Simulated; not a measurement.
1T (CdI2-type) HfTe2 (structure not from a measured cell) was calculated with r²SCAN-D4 (PAW).

Settings: plane-wave cutoff 500 eV, 12×12×6 k mesh (along the axes of the cell as run), Fermi–Dirac smearing 0.05 eV, scalar-relativistic PAW data made under PBE.

Computed at the level's own relaxed cell.

Question: Give the computed equilibrium volume per atom, equilibrium lattice constant a and c axis length.

Answer: 
- equilibrium volume per atom = 31.44 Å³/atom
- equilibrium lattice constant a = 3.988 Å
- c axis length = 6.850 Å

The run finds no gap.

Note: the relaxation could not lower the start's symmetry, so the cell can be a saddle point above a distorted one.

Spin–orbit coupling is not included.

The computed numbers hold no vibrational or temperature effects.

Cost on a shared machine: around 2.4 core-minutes (rough).
